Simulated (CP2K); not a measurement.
# PM6 run of SiPNH4 (SMILES N1[SiH2]P1)

Aim: the vertical electron affinity of SiPNH4 at PM6, from 2 runs. 

The results are computed with CP2K 2026.2.

4 further runs of the same task are left out: 1 that didn't finish, 3 set aside as unsound or not needed.

## Step 1: The system as given

SiPNH4 has 7 atoms, charge 0, and is taken as a singlet. SMILES: `N1[SiH2]P1`. The shape is that of a GFN2-xTB optimisation.

Bond lengths: N1–Si2 1.724 Å, N1–P3 1.774 Å, Si2–P3 2.220 Å, N1–H4 1.006 Å, Si2–H5 1.458 Å, Si2–H6 1.448 Å, P3–H7 1.413 Å. Some angles: N1–Si2–P3 51.6°, Si2–N1–P3 78.8°, N1–P3–Si2 49.6°, N1–Si2–H5 121.1°, N1–Si2–H6 110.5°, P3–Si2–H5 118.9°, P3–Si2–H6 118.3°, Si2–N1–H4 132.5°, P3–N1–H4 122.9°, N1–P3–H7 100.0°.

## Step 2: Energy and forces at PM6

Contents of molecule.pdb:

```
HETATM    1 N    MOL A   1      -0.789  -0.675   0.113  1.00  0.00           N
HETATM    2 Si   MOL A   1      -0.055   0.883   0.182  1.00  0.00          SI
HETATM    3 P    MOL A   1       0.843  -1.087   0.672  1.00  0.00           P
HETATM    4 H    MOL A   1      -1.255  -1.174  -0.626  1.00  0.00           H
HETATM    5 H    MOL A   1       0.370   1.570  -1.032  1.00  0.00           H
HETATM    6 H    MOL A   1      -0.626   1.664   1.259  1.00  0.00           H
HETATM    7 H    MOL A   1       1.512  -1.181  -0.569  1.00  0.00           H
END
```

Contents of run.inp:

```
&FORCE_EVAL
    METHOD QS
    &DFT
        CHARGE 0
        MULTIPLICITY 1
        &QS
            METHOD PM6
            EPS_DEFAULT 1.0E-10
            &SE
                &COULOMB
                    CUTOFF [angstrom] 50
                    RC_RANGE [angstrom] 0
                &END COULOMB
                &EXCHANGE
                    CUTOFF [angstrom] 50
                    RC_RANGE [angstrom] 0
                &END EXCHANGE
            &END SE
        &END QS
        &POISSON
            PERIODIC NONE
            POISSON_SOLVER ANALYTIC
        &END POISSON
        &SCF
            SCF_GUESS ATOMIC
            EPS_SCF 1.0E-07
            MAX_SCF 100
            ADDED_MOS 2
            &DIAGONALIZATION
                ALGORITHM STANDARD
            &END DIAGONALIZATION
            &MIXING
                METHOD DIRECT_P_MIXING
                ALPHA 0.4
            &END MIXING
        &END SCF
        &PRINT
            &MOMENTS
                PERIODIC F
                REFERENCE COM
                MAX_MOMENT 1
            &END MOMENTS
            &MO ON
                ENERGIES T
                OCCUPATION_NUMBERS T
                NDIGITS 6
                &EACH
                    QS_SCF 0
                &END EACH
                ADD_LAST NUMERIC
            &END MO
            &HIRSHFELD OFF
            &END HIRSHFELD
        &END PRINT
    &END DFT
    &SUBSYS
        &CELL
            ABC [angstrom] 14.8 14.8 14.3
            PERIODIC NONE
        &END CELL
        &TOPOLOGY
            COORD_FILE_NAME molecule.pdb
            COORD_FILE_FORMAT PDB
            CONN_FILE_FORMAT OFF
            &CENTER_COORDINATES
            &END CENTER_COORDINATES
        &END TOPOLOGY
    &END SUBSYS
    &PRINT
        &FORCES ON
        &END FORCES
    &END PRINT
&END FORCE_EVAL

&GLOBAL
    PROJECT run
    RUN_TYPE ENERGY_FORCE
    PRINT_LEVEL MEDIUM
&END GLOBAL
```

Command:

```sh
$ OMP_NUM_THREADS=1 cp2k.psmp -i run.inp -o run.out
```

Log, cut to the lines that bear on the results:

```text
CP2K| version string:                                       CP2K version 2026.2
[...]
 GLOBAL| Method name                                                        CP2K
[...]
 GLOBAL| Run type                                                   ENERGY_FORCE
[...]
                             - Atoms:                                          7
[...]
                             - Spherical basis functions:                     26
[...]
 Number of electrons:                                                         18
[...]
     1 P_Mix/Diag. 0.40E+00    0.0     0.77775348       -12.2908023064 -1.23E+01
[...]
    23 DIIS/Diag.  0.66E-07    0.0     0.00000008       -16.6465647885 -2.20E-13
  *** SCF run converged in    23 steps ***
  Core-core repulsion energy [eV]:                            735.73686160787474
  Core Hamiltonian energy [eV]:                              -714.87456634948182
  Two-electron integral energy [eV]:                         -947.67671922173383
  Electronic energy [eV]:                                   -1188.71292596034891
  Total energy [eV]:                                         -452.97606435247400
  Atomic reference energy [eV]:                               449.95030589494621
  Heat of formation [kcal/mol]:                               -69.77565316590484
[...]
 SE_DIPOLE| Moment [Debye]         -0.50800210      -1.81521973       2.58884025
 SE_DIPOLE| Derivative [a.u.]       0.00000000       0.00000000       0.00000000
 ENERGY| Total FORCE_EVAL ( QS ) energy [hartree]            -16.646564788484135
 FORCES| Atomic forces [hartree/bohr]
 FORCES|   Atom     x               y               z               |f|
 FORCES|      1 -5.28131847E-02  1.22216478E-02 -3.46902876E-02   6.43585053E-02
 FORCES|      2  4.05972401E-02 -7.70109706E-02  3.82829731E-02   9.51021110E-02
 FORCES|      3 -4.04786177E-04  7.72678784E-02  1.79112654E-02   7.93177301E-02
 FORCES|      4 -9.73365517E-03 -1.37008065E-02  4.49414863E-03   1.73969397E-02
 FORCES|      5 -1.06136808E-03  3.18523083E-03  1.37490446E-05   3.35743751E-03
 FORCES|      6 -1.47593668E-04  1.00613765E-02  3.06496349E-04   1.00671258E-02
 FORCES|      7  2.35633477E-02 -1.20243565E-02 -2.63183450E-02   3.73158383E-02
 FORCES| Sum    -5.55111512E-17 -5.55111512E-17  1.17961196E-16
 FORCES| Total atomic force                                       1.41696223E-16
[...]
```

Run time: 0.22 s. Hardware: 1 thread of Arm Neoverse V2, shared host.

## Step 3: The doublet anion, same level

molecule.pdb is that of step 2.

Contents of gas.inp:

```
&FORCE_EVAL
  METHOD QUICKSTEP
  &DFT
    CHARGE -1
    MULTIPLICITY 2
    LSD T
    &QS
      METHOD PM6
      EPS_DEFAULT 1.0E-10
      &SE
        &COULOMB
          CUTOFF [angstrom] 50
          RC_RANGE [angstrom] 0
        &END COULOMB
        &EXCHANGE
          CUTOFF [angstrom] 50
          RC_RANGE [angstrom] 0
        &END EXCHANGE
      &END SE
    &END QS
    &POISSON
      PERIODIC NONE
      POISSON_SOLVER ANALYTIC
    &END POISSON
    &SCF
      SCF_GUESS ATOMIC
      EPS_SCF 1.0E-07
      MAX_SCF 150
      ADDED_MOS 8
      &DIAGONALIZATION
        ALGORITHM STANDARD
      &END DIAGONALIZATION
      &MIXING
        METHOD DIRECT_P_MIXING
        ALPHA 0.4
      &END MIXING
    &END SCF
    &PRINT
      &MOMENTS
        PERIODIC F
        REFERENCE COM
        MAX_MOMENT 1
      &END MOMENTS
      &MO ON
        ENERGIES T
        OCCUPATION_NUMBERS T
        NDIGITS 6
        &EACH
          QS_SCF 0
        &END EACH
        ADD_LAST NUMERIC
      &END MO
      &HIRSHFELD OFF
      &END HIRSHFELD
    &END PRINT
  &END DFT
  &SUBSYS
    &CELL
      ABC 14.8 14.8 14.3
      PERIODIC NONE
    &END CELL
    &TOPOLOGY
      COORD_FILE_NAME molecule.pdb
      COORD_FILE_FORMAT PDB
      CONN_FILE_FORMAT OFF
      &CENTER_COORDINATES
      &END CENTER_COORDINATES
    &END TOPOLOGY
  &END SUBSYS
  &PRINT
    &FORCES ON
    &END FORCES
  &END PRINT
&END FORCE_EVAL

&GLOBAL
  PROJECT gas
  RUN_TYPE ENERGY_FORCE
  PRINT_LEVEL MEDIUM
&END GLOBAL
```

Command:

```sh
$ OMP_NUM_THREADS=1 cp2k.psmp -i gas.inp > gas.out 2>&1
```

Log, cut to the lines that bear on the results:

```text
CP2K| version string:                                       CP2K version 2026.2
[...]
 GLOBAL| Method name                                                        CP2K
[...]
 GLOBAL| Run type                                                   ENERGY_FORCE
[...]
                             - Atoms:                                          7
[...]
                             - Spherical basis functions:                     26
[...]
 Number of electrons:                                                         10
[...]
     1 P_Mix/Diag. 0.40E+00    0.0     0.37371592       -11.4121059828 -1.14E+01
[...]
    56 DIIS/Diag.  0.59E-07    0.0     0.00000010       -16.6713410072 -1.24E-13
  *** SCF run converged in    56 steps ***
  Core-core repulsion energy [eV]:                            735.73686160787474
  Core Hamiltonian energy [eV]:                              -740.25113660353770
  Two-electron integral energy [eV]:                         -898.27196910949090
  Electronic energy [eV]:                                   -1189.38712115828321
  Total energy [eV]:                                         -453.65025955040835
  Atomic reference energy [eV]:                               449.95030589494621
  Heat of formation [kcal/mol]:                               -85.32296500771687
[...]
 SE_DIPOLE| Moment [Debye]         -1.18702168       2.40944791       1.78367235
 SE_DIPOLE| Derivative [a.u.]       0.00000000       0.00000000       0.00000000
 ENERGY| Total FORCE_EVAL ( QS ) energy [hartree]            -16.671341007197942
 FORCES| Atomic forces [hartree/bohr]
 FORCES|   Atom     x               y               z               |f|
 FORCES|      1 -5.91728990E-02  4.71892900E-03 -2.63788851E-02   6.49580314E-02
 FORCES|      2  3.29683507E-02 -7.54958549E-02  2.88934551E-02   8.73004468E-02
 FORCES|      3  1.51424441E-03  7.27025051E-02  1.59778184E-02   7.44529238E-02
 FORCES|      4 -5.13146574E-03 -1.00847839E-02  4.44158491E-03   1.21557593E-02
 FORCES|      5  4.71584598E-03  7.44590618E-03 -1.26580932E-03   8.90409992E-03
 FORCES|      6  1.22718649E-05  1.26227202E-02  4.43138922E-03   1.33779829E-02
 FORCES|      7  2.50936518E-02 -1.19094216E-02 -2.60995531E-02   3.81144639E-02
 FORCES| Sum    -3.33066907E-16 -2.77555756E-16  1.94289029E-16
 FORCES| Total atomic force                                       4.75098926E-16
[...]
```

Run time: 0.31 s. Hardware: 1 thread of Arm Neoverse V2, shared host.

## Step 4: Summary of results

Level: PM6.

| quantity | value |
| --- | --- |
| singlet SiPNH4: total energy | -16.64656 Eh |
| singlet SiPNH4: dipole moment | 3.20 D |
| singlet SiPNH4: HOMO energy | -8.66 eV |
| singlet SiPNH4: LUMO energy | -0.45 eV |
| singlet SiPNH4: HOMO–LUMO gap | 8.21 eV |
| singlet SiPNH4: heat of formation at this unrelaxed shape | -69.8 kcal/mol |
| singlet SiPNH4: largest force on an atom | 4.890 eV/Å |
| doublet anion: total energy | -16.67134 Eh |
| doublet anion: HOMO energy (highest over α and β) | -0.90 eV |
| doublet anion: LUMO energy (lowest over α and β) | 4.89 eV |
| doublet anion: heat of formation at this unrelaxed shape | -85.3 kcal/mol |
| doublet anion: largest force on an atom | 4.489 eV/Å |
| vertical electron affinity (to the doublet anion) | 0.674 eV |

At fixed nuclei the extra electron is bound by 0.67 eV (15.5 kcal/mol). The largest force (singlet SiPNH4) is 4.89 eV/Å: the shape isn't a stationary point for this species at this level. A minimal valence basis can't be trusted even for the sign of an electron affinity.
